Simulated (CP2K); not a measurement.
# C5H5F (SMILES FC1=CC=CC1): GFN1-xTB, part 2 of 2

CP2K 2026.2. Earlier steps stand in the parts before.

## 3. The doublet anion, same level

run.py

```python
import numpy as np
from ase import Atoms
from ase.calculators.cp2k import CP2K

atoms = Atoms(['F', 'C', 'C', 'C', 'C', 'C', 'H', 'H', 'H', 'H', 'H'],
              positions=[(2.144000, 0.206900, -1.285900),
                         (0.982900, 0.060900, -0.566900),
                         (0.829700, -0.869600, 0.368100),
                         (-0.384000, -0.766800, 0.948700),
                         (-1.134100, 0.206400, 0.333900),
                         (-0.270400, 0.878100, -0.696700),
                         (1.644500, -1.578900, 0.681600),
                         (-0.786400, -1.399800, 1.734700),
                         (-2.145600, 0.527100, 0.618700),
                         (-0.096000, 1.919400, -0.445000),
                         (-0.719000, 0.759300, -1.670600)])
atoms.set_cell([20.3, 19.5, 19.4])
atoms.center()
cp2k_input = """
&FORCE_EVAL
   METHOD QUICKSTEP
   &DFT
      CHARGE -1
      MULTIPLICITY 2
      UKS T
      &QS
         METHOD XTB
         EPS_DEFAULT 1.0E-10
         &XTB
            GFN_TYPE TBLITE
            &TBLITE
               METHOD GFN1
            &END TBLITE
            CHECK_ATOMIC_CHARGES F
         &END XTB
      &END QS
      ! cluster boundary conditions
      &POISSON
         PERIODIC NONE
         POISSON_SOLVER ANALYTIC
      &END POISSON
      ! SCF settings
      &SCF
         SCF_GUESS ATOMIC
         EPS_SCF 1.0E-07
         MAX_SCF 150
         ADDED_MOS 8
         &DIAGONALIZATION
            ALGORITHM STANDARD
         &END DIAGONALIZATION
         &MIXING
            METHOD DIRECT_P_MIXING
            ALPHA 0.4
         &END MIXING
      &END SCF
      ! extra output
      &PRINT
         &MOMENTS
            PERIODIC F
            REFERENCE COM
            MAX_MOMENT 1
         &END MOMENTS
         &MO ON
            ENERGIES T
            OCCUPATION_NUMBERS T
            NDIGITS 6
            &EACH
               QS_SCF 0
            &END EACH
            ADD_LAST NUMERIC
         &END MO
         &HIRSHFELD OFF
         &END HIRSHFELD
      &END PRINT
   &END DFT
   &SUBSYS
   &END SUBSYS
&END FORCE_EVAL
"""
calc = CP2K(command="cp2k.psmp -s", label="gas", inp=cp2k_input, basis_set=None, basis_set_file=None, potential_file=None, pseudo_potential=None, xc=None, cutoff=None, max_scf=None, charge=None, uks=False,
            force_eval_method=None, print_level="LOW", poisson_solver=None, stress_tensor=False)
atoms.calc = calc
e = atoms.get_potential_energy()
f = atoms.get_forces()
print(f"energy = {e:.6f} eV")
print("forces (eV/angstrom):")
for s, v in zip(atoms.get_chemical_symbols(), f):
    print(f"{s:2s} {v[0]:10.5f} {v[1]:10.5f} {v[2]:10.5f}")
```

Launch:

```bash
$ OMP_NUM_THREADS=1 python run.py
```

The log of the run:

```text
energy = -503.921215 eV
forces (eV/angstrom):
F     0.22923    0.42945   -0.52760
C     0.16229    1.61174   -1.65424
C     3.38531   -3.38262    1.79122
C    -1.98504   -1.36359    2.17064
C    -1.58072    1.10728   -0.12178
C     0.26182   -0.17726    0.04591
H    -0.78396    0.56671   -0.28423
H     0.12589   -0.14469    0.09908
H     0.47083    0.00833   -0.22356
H    -0.02008    0.85644   -0.30993
H    -0.26557    0.48821   -0.98551
```

gas.out:

```text
CP2K| version string:                                       CP2K version 2026.2
 CP2K| Input file name                                                   gas.inp

 GLOBAL| Basis set file name                                           BASIS_SET
 GLOBAL| Potential file name                                           POTENTIAL
 GLOBAL| Coordinate file name                                      __STD_INPUT__
 GLOBAL| Method name                                                        CP2K
 GLOBAL| Project name                                                        gas
 GLOBAL| Run type                                                   ENERGY_FORCE
 GLOBAL| FFT library                                                       FFTW3
 GLOBAL| Diagonalization library                                       ScaLAPACK
 GLOBAL| Global print level                                                  LOW
 GLOBAL| Total number of message passing processes                             1
 GLOBAL| Number of threads for this process                                    1
 GLOBAL| CPU model name                                                  UNKNOWN

 GENERATE|  Preliminary Number of Bonds generated:                             0
 GENERATE|  Achieved consistency in connectivity generation.

 *** WARNING in qs_kind_types.F:2330 :: Information provided in the input ***
 *** file regarding BASIS for KIND <F> will be ignored!                   ***

 *** WARNING in qs_kind_types.F:2330 :: Information provided in the input ***
 *** file regarding BASIS for KIND <C> will be ignored!                   ***

 *** WARNING in qs_kind_types.F:2330 :: Information provided in the input ***
 *** file regarding BASIS for KIND <H> will be ignored!                   ***

                  #####   #####        #     #   #     #       #
                 #     # #     #      #    ##### #     #   # #####  ####
                 #     # #           #       #   ###   #       #   #    #
                 #     #  #####     #        #   #  #  #   #   #   ######
                 #   # #       #   #         #   #   # #   #   #   #
                 #    #  #     #  #          #   #  #  # # #   #    #   #
                  #### #  #####  #           #   ###   ##  #   #     ###

                                   GFN1-xTB
                                 Version 0.0

 TOTAL NUMBERS AND MAXIMUM NUMBERS

  Total number of            - Atomic kinds:                                   3
                             - Atoms:                                         11
                             - Shell sets:                                    22
                             - Shells:                                        22
                             - Primitive Cartesian functions:                127
                             - Cartesian basis functions:                     34
                             - Spherical basis functions:                     34

  Maximum angular momentum of the orbital basis functions:                     1

 SCF PARAMETERS         Density guess:                                    ATOMIC
                        --------------------------------------------------------
                        max_scf:                                             150
                        max_scf_history:                                       0
                        max_diis:                                              4
                        --------------------------------------------------------
                        eps_scf:                                        1.00E-07
                        eps_scf_history:                                0.00E+00
                        eps_diis:                                       1.00E-01
                        eps_eigval:                                     1.00E-05
                        --------------------------------------------------------
                        level_shift [a.u.]:                             0.000000
                        added MOs                                        17    8
                        --------------------------------------------------------
                        Mixing method:                           DIRECT_P_MIXING
                        --------------------------------------------------------
                        Smear method:                                FERMI_DIRAC
                        Electronic temperature [K]:                        300.0
                        Electronic temperature [a.u.]:                  9.50E-04
                        Accuracy threshold:                             1.00E-06
                        --------------------------------------------------------
                        No outer SCF

 Extrapolation method: initial_guess

 Spin 1

 Number of electrons:                                                         17
 Number of occupied orbitals:                                                 17
 Number of molecular orbitals:                                                34

 Spin 2

 Number of electrons:                                                         16
 Number of occupied orbitals:                                                 16
 Number of molecular orbitals:                                                24

 Number of orbital functions:                                                 34
 Number of independent orbital functions:                                     34

 SCF WAVEFUNCTION OPTIMIZATION

  Step     Update method      Time    Convergence         Total energy    Change
  ------------------------------------------------------------------------------
     1 TBLite/Diag 0.40E+00    0.0     0.10672079       -18.4790344733 -1.85E+01
     2 TBLite/Diag 0.40E+00    0.0     0.09291734       -18.5130990905 -3.41E-02
     3 TBLite/Diag 0.40E+00    0.0     0.03288692       -18.5183273172 -5.23E-03
     4 TBLite/Diag 0.40E+00    0.0     0.00650015       -18.5187531794 -4.26E-04
     5 TBLite/Diag 0.40E+00    0.0     0.00146383       -18.5187614248 -8.25E-06
     6 TBLite/Diag 0.40E+00    0.0     0.00083933       -18.5187643320 -2.91E-06
     7 TBLite/Diag 0.40E+00    0.0     0.00033983       -18.5187647033 -3.71E-07
     8 TBLite/Diag 0.40E+00    0.0     0.00004743       -18.5187647135 -1.03E-08
     9 TBLite/Diag 0.40E+00    0.0     0.00004080       -18.5187647157 -2.17E-09
    10 TBLite/Diag 0.40E+00    0.0     0.00001292       -18.5187647160 -2.63E-10
    11 TBLite/Diag 0.40E+00    0.0     0.00000252       -18.5187647160 -1.80E-11
    12 TBLite/Diag 0.40E+00    0.0     0.00000077       -18.5187647160 -2.89E-12
    13 TBLite/Diag 0.40E+00    0.0     0.00000022       -18.5187647160 -1.17E-13
    14 TBLite/Diag 0.40E+00    0.0     0.00000010       -18.5187647160 -3.55E-14

  *** SCF run converged in    14 steps ***

  Core Hamiltonian energy:                                    -18.87651562705248
  Repulsive potential energy:                                   0.24203925731396
  Electrostatic energy:                                         0.12363384953918
  Self-consistent dispersion energy:                            0.00000000000000
  Non-self consistent dispersion energy:                       -0.00367126815923
  Correction for halogen bonding:                               0.00000000000000
  Electronic entropic energy:                                  -0.00001105051245
  Fermi energy:                                                -0.04140320119344

  Total energy:                                               -18.51876471599472
  Total energy (extrapolated to T->0):                        -18.51875919073849

 TB_DIPOLE| Dipole type                                             non-periodic
 TB_DIPOLE| Ref. Point [Bohr]      20.05646574      18.06405660      17.84608617
 TB_DIPOLE| Moment [a.u.]           0.19511190       0.14847537      -0.23758434
 TB_DIPOLE| Moment [Debye]          0.49592493       0.37738671      -0.60387911
 TB_DIPOLE| Derivative [a.u.]       0.00000000       0.00000000       0.00000000

 MO| ALPHA EIGENVALUES AND OCCUPATION NUMBERS
 MO|
 MO|  Index      Eigenvalue [a.u.]        Eigenvalue [eV]             Occupation
 MO|      1              -0.621030             -16.899096               1.000000
 MO|      2              -0.452184             -12.304554               1.000000
 MO|      3              -0.424214             -11.543441               1.000000
 MO|      4              -0.408193             -11.107495               1.000000
 MO|      5              -0.378149             -10.289960               1.000000
 MO|      6              -0.367860             -10.009974               1.000000
 MO|      7              -0.360055              -9.797582               1.000000
 MO|      8              -0.350566              -9.539384               1.000000
 MO|      9              -0.325718              -8.863231               1.000000
 MO|     10              -0.324247              -8.823200               1.000000
 MO|     11              -0.299456              -8.148611               1.000000
 MO|     12              -0.270736              -7.367107               1.000000
 MO|     13              -0.265076              -7.213072               1.000000
 MO|     14              -0.253204              -6.890045               1.000000
 MO|     15              -0.244973              -6.666053               1.000000
 MO|     16              -0.166602              -4.533473               1.000000
 MO|     17              -0.048298              -1.314264               0.999296
 MO|     18               0.065337               1.777900               0.000000
 MO|     19               0.075670               2.059095               0.000000
 MO|     20               0.108905               2.963466               0.000000
 MO|     21               0.112706               3.066894               0.000000
 MO|     22               0.124222               3.380247               0.000000
 MO|     23               0.127480               3.468911               0.000000
 MO|     24               0.189563               5.158284               0.000000
 MO|     25               0.311498               8.476284               0.000000
 MO|     26               0.367388               9.997141               0.000000
 MO|     27               0.432469              11.768082               0.000000
 MO|     28               0.517546              14.083145               0.000000
 MO|     29               0.528105              14.370460               0.000000
 MO|     30               0.533866              14.527233               0.000000
 MO|     31               0.607141              16.521144               0.000000
 MO|     32               0.686207              18.672647               0.000000
 MO|     33               0.748662              20.372128               0.000000
 MO|     34               0.966418              26.297567               0.000000
 MO| Sum:                                                              16.999296
 MO| E(Fermi):           -0.041403 a.u.         -1.126638 eV

 MO| BETA EIGENVALUES AND OCCUPATION NUMBERS
 MO|
 MO|  Index      Eigenvalue [a.u.]        Eigenvalue [eV]             Occupation
 MO|      1              -0.618461             -16.829175               1.000000
 MO|      2              -0.444580             -12.097645               1.000000
 MO|      3              -0.419513             -11.415541               1.000000
 MO|      4              -0.400090             -10.887012               1.000000
 MO|      5              -0.372844             -10.145589               1.000000
 MO|      6              -0.362200              -9.855976               1.000000
 MO|      7              -0.355794              -9.681643               1.000000
 MO|      8              -0.346560              -9.430388               1.000000
 MO|      9              -0.323742              -8.809466               1.000000
 MO|     10              -0.322523              -8.776306               1.000000
 MO|     11              -0.293472              -7.985778               1.000000
 MO|     12              -0.266284              -7.245962               1.000000
 MO|     13              -0.257292              -7.001275               1.000000
 MO|     14              -0.248645              -6.765983               1.000000
 MO|     15              -0.238873              -6.500059               1.000000
 MO|     16              -0.153060              -4.164978               1.000000
 MO|     17              -0.034508              -0.939013               0.000704
 MO|     18               0.073546               2.001285               0.000000
 MO|     19               0.081530               2.218548               0.000000
 MO|     20               0.108753               2.959309               0.000000
 MO|     21               0.111397               3.031279               0.000000
 MO|     22               0.125807               3.423369               0.000000
 MO|     23               0.131062               3.566380               0.000000
 MO|     24               0.200925               5.467454               0.000000
 MO| Sum:                                                              16.000704
 MO| E(Fermi):           -0.041403 a.u.         -1.126638 eV

 ENERGY| Total FORCE_EVAL ( QS ) energy [hartree]            -18.518764715994720

 -------------------------------------------------------------------------------
 -                                                                             -
 -                                T I M I N G                                  -
 -                                                                             -
 -------------------------------------------------------------------------------
 SUBROUTINE                       CALLS  ASD         SELF TIME        TOTAL TIME
                                MAXIMUM       AVERAGE  MAXIMUM  AVERAGE  MAXIMUM
 CP2K                                 1  1.0    0.030    0.030    0.093    0.093
 qs_forces                            1  2.0    0.000    0.000    0.051    0.051
 qs_energies                          1  3.0    0.000    0.000    0.046    0.046
 scf_env_do_scf                       1  4.0    0.000    0.000    0.040    0.040
 scf_env_do_scf_inner_loop           14  5.0    0.002    0.002    0.040    0.040
 qs_scf_new_mos                      14  6.0    0.000    0.000    0.034    0.034
 cp_dbcsr_plus_fm_fm_t               32  7.9    0.000    0.000    0.020    0.020
 calculate_dm_sparse                 30  7.0    0.000    0.000    0.019    0.019
 dbcsr_multiply_generic              32  8.9    0.001    0.001    0.015    0.015
 copy_dbcsr_to_fm                    56  7.4    0.000    0.000    0.007    0.007
 make_m2s                            64  9.9    0.000    0.000    0.007    0.007
 eigensolver                         29  7.0    0.001    0.001    0.007    0.007
 dbcsr_complete_redistribute        119  9.2    0.004    0.004    0.007    0.007
 read_input                           1  2.0    0.004    0.004    0.006    0.006
 qs_diis_b_step                      13  7.0    0.000    0.000    0.006    0.006
 -------------------------------------------------------------------------------

 -------------------------------------------------------------------------------
```

Wall time 0.84 s (1 thread of Arm Neoverse V1, shared host).

## 4. What came out

The summary covers parts 1 to 2.

Level: GFN1-xTB.

| quantity | value |
| --- | --- |
| singlet C5H5F: total energy | -18.35028 Eh |
| singlet C5H5F: dipole moment (from atomic charges alone) | 1.91 D |
| singlet C5H5F: HOMO energy | -11.13 eV |
| singlet C5H5F: LUMO energy | -7.86 eV |
| singlet C5H5F: HOMO–LUMO gap | 3.26 eV |
| doublet anion: total energy | -18.51876 Eh |
| doublet anion: HOMO energy (highest over α and β) | -1.31 eV |
| doublet anion: LUMO energy (lowest over α and β) | -0.94 eV |
| vertical electron affinity (to the doublet anion) | 4.585 eV |

**Reading.** At fixed nuclei the extra electron is bound by 4.58 eV (106 kcal/mol). A minimal valence basis can't be trusted even for the sign of an electron affinity. xTB total energies overstate such differences by several eV unless an empirical shift is taken off; none is applied here. The dipole (singlet C5H5F) comes from point charges on the atoms alone, without atomic dipoles, so it is partial.
